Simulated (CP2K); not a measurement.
**AlH2O (SMILES [OH][AlH]): GFN1-xTB**

Aim: the energy change on altering one bond length of AlH2O at GFN1-xTB, from 2 runs. 

The results are computed with CP2K 2026.2.

1 further run of the same task is left out (set aside as unsound or not needed).

## 1. The molecule

AlH2O: 4 atoms, total charge 0, spin state doublet. As SMILES, `[OH][AlH]`. Geometry: a GFN2-xTB relaxation, a rough one for these elements and not checked as a minimum.

Bond lengths: O1–Al2 1.646 Å, O1–H3 0.950 Å, Al2–H4 1.585 Å. Angles: O1–Al2–H4 120.9°, Al2–O1–H3 175.3°.

## 2. The energy at GFN1-xTB

molecule.xyz reads:

```xyz
4

O      0.228190    -0.699360     0.460150
Al     0.213420     0.901150     0.074930
H      0.188420    -1.634770     0.621700
H     -0.630030     1.432980    -1.156780
```

gas.inp reads:

```
&GLOBAL
 PROJECT gas
 RUN_TYPE ENERGY
 PRINT_LEVEL MEDIUM
&END

&FORCE_EVAL
 METHOD Quickstep
 &DFT
  CHARGE 0
  MULTIPLICITY 2
  LSD T
  &QS
   METHOD XTB
   EPS_DEFAULT 1.0E-10
   &XTB
    GFN_TYPE 1
    CHECK_ATOMIC_CHARGES F
   &END
  &END
  &POISSON
   PERIODIC NONE
   POISSON_SOLVER ANALYTIC
  &END
  &SCF
   SCF_GUESS ATOMIC
   EPS_SCF 1.0E-06
   MAX_SCF 100
   &DIAGONALIZATION
    ALGORITHM STANDARD
   &END
   &MIXING
    METHOD DIRECT_P_MIXING
    ALPHA 0.4
   &END
  &END
  &PRINT
   &MOMENTS
    PERIODIC F
    REFERENCE COM
    MAX_MOMENT 1
   &END
   &MO ON
    ENERGIES T
    OCCUPATION_NUMBERS T
    NDIGITS 6
    &EACH
     QS_SCF 0
    &END
    ADD_LAST NUMERIC
   &END
   &HIRSHFELD OFF
   &END
  &END
 &END
 &SUBSYS
  &CELL
   ABC [angstrom] 10.9 13.1 11.8
   PERIODIC NONE
  &END
  &TOPOLOGY
   COORD_FILE_NAME molecule.xyz
   COORD_FILE_FORMAT XYZ
   &CENTER_COORDINATES
   &END
  &END
 &END
&END
```

On the command line:

```sh
$ OMP_NUM_THREADS=1 cp2k.psmp -i gas.inp > gas.out 2>&1
```

Output:

```text
CP2K| version string:                                       CP2K version 2026.2
[...]
 GLOBAL| Method name                                                        CP2K
[...]
 GLOBAL| Run type                                                         ENERGY
[...]
                             - Atoms:                                          4
[...]
                             - Spherical basis functions:                     17
[...]
 Number of electrons:                                                          6
[...]
     1 P_Mix/Diag. 0.40E+00    0.0     0.44023230        -6.9755601840 -6.98E+00
[...]
    11 DIIS/Diag.  0.46E-08    0.0     0.00000001        -7.0677099482 -1.82E-12
  *** SCF run converged in    11 steps ***
[...]
 TB_DIPOLE| Moment [Debye]          0.37102304       0.14503399       0.45539831
 TB_DIPOLE| Derivative [a.u.]       0.00000000       0.00000000       0.00000000
[...]
 ENERGY| Total FORCE_EVAL ( QS ) energy [hartree]             -7.067709948167971
[...]
```

Wall time 1.2 s (1 thread of Intel Xeon Platinum 8488C (Sapphire Rapids), shared host); peak memory 0.19 GiB.

## 3. The distorted shape at the same level

molecule.xyz reads:

```xyz
4

O      0.231144    -1.019425     0.537185
Al     0.213420     0.901150     0.074930
H      0.191374    -1.954835     0.698735
H     -0.630030     1.432980    -1.156780
```

job.inp reads:

```
&GLOBAL
  PROJECT_NAME job
  RUN_TYPE ENERGY
  PRINT_LEVEL MEDIUM
&END
&FORCE_EVAL
  METHOD QUICKSTEP
  &DFT
    MULTIPLICITY 2
    SPIN_POLARIZED T
    # Quickstep
    &QS
      METHOD XTB
      EPS_DEFAULT 1.0E-10
      &XTB
        GFN_TYPE 1
        CHECK_ATOMIC_CHARGES F
      &END
    &END
    # cluster boundary conditions
    &POISSON
      PERIODIC NONE
      POISSON_SOLVER ANALYTIC
    &END
    # SCF settings
    &SCF
      SCF_GUESS ATOMIC
      EPS_SCF 1.0E-06
      MAX_SCF 100
      &DIAGONALIZATION
        ALGORITHM STANDARD
      &END
      &MIXING
        METHOD DIRECT_P_MIXING
        ALPHA 0.4
      &END
    &END
    # extra output
    &PRINT
      &MOMENTS
        PERIODIC F
        REFERENCE COM
        MAX_MOMENT 1
      &END
      &MO ON
        ENERGIES T
        OCCUPATION_NUMBERS T
        NDIGITS 6
        &EACH
          QS_SCF 0
        &END
        ADD_LAST NUMERIC
      &END
      &HIRSHFELD OFF
      &END
    &END
  &END
  # structure
  &SUBSYS
    # box in angstrom
    &CELL
      ABC 10.9 13.4 11.9
      PERIODIC NONE
    &END
    &TOPOLOGY
      COORD_FILE_NAME molecule.xyz
      COORD_FILE_FORMAT XYZ
      &CENTER_COORDINATES
      &END
    &END
  &END
&END
```

On the command line:

```sh
$ OMP_NUM_THREADS=1 cp2k.psmp -i job.inp -o job.out
```

Output:

```text
CP2K| version string:                                       CP2K version 2026.2
[...]
 GLOBAL| Method name                                                        CP2K
[...]
 GLOBAL| Run type                                                         ENERGY
[...]
                             - Atoms:                                          4
[...]
                             - Spherical basis functions:                     17
[...]
 Number of electrons:                                                          6
[...]
     1 P_Mix/Diag. 0.40E+00    0.0     0.69918503        -6.9366222647 -6.94E+00
[...]
    16 DIIS/Diag.  0.25E-06    0.0     0.00000039        -7.0555941438 -4.35E-10
  *** SCF run converged in    16 steps ***
[...]
 TB_DIPOLE| Moment [Debye]          0.23051807       1.25693959       0.01634548
 TB_DIPOLE| Derivative [a.u.]       0.00000000       0.00000000       0.00000000
[...]
 ENERGY| Total FORCE_EVAL ( QS ) energy [hartree]             -7.055594143776296
[...]
```

Run time: 1.3 s. Hardware: 1 thread of Intel Xeon Platinum 8488C (Sapphire Rapids), shared host; peak memory 0.19 GiB.

## 4. Results

Level: GFN1-xTB.

```
                                                          quantity         value
                                         first shape: total energy   -7.06771 Eh
            first shape: dipole moment (from atomic charges alone)        0.61 D
                   first shape: HOMO energy (highest over α and β)      -9.01 eV
                                    first shape: dispersion energy  -1.42 kJ/mol
                                     distorted shape: total energy   -7.05559 Eh
        distorted shape: dipole moment (from atomic charges alone)        1.28 D
               distorted shape: HOMO energy (highest over α and β)      -9.93 eV
                                distorted shape: dispersion energy  -1.39 kJ/mol
energy change with the O1–Al2 bond stretched from 1.646 to 1.976 Å      0.330 eV
```

What this shows: With the O1–Al2 bond stretched from 1.646 to 1.976 Å the energy rises by 0.33 eV (7.6 kcal/mol). The first shape isn't relaxed at this level, so the change isn't measured from a minimum. The dipole (first shape) comes from point charges on the atoms alone, without atomic dipoles, so it is partial. The dipole (distorted shape) comes from point charges on the atoms alone, without atomic dipoles, so it is partial.
